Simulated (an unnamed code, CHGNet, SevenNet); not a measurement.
# Fluorite BaF2: properties by level of theory

```
level (code)     equilibrium lattice constant a (Å)  elastic constant C11 (GPa)  elastic constant C44 (GPa)  polycrystal shear modulus (GPa)
---------------  ----------------------------------  --------------------------  --------------------------  -------------------------------
CHGNet 0.3.0                                  6.271                        74.1                        18.2                             17.0
SevenNet-l3i5                                 6.278                        88.8                        25.0                             24.6
PBEsol (unnamed code)                               6.138                        95.9                        26.1                             25.9
```

The unnamed code's density-functional and Hartree–Fock values are scalar-relativistic unless marked +SOC, with PAW data made under PBE.

Computed values are for the static lattice.

The unnamed code is a quantum-chemistry and plane-wave program.
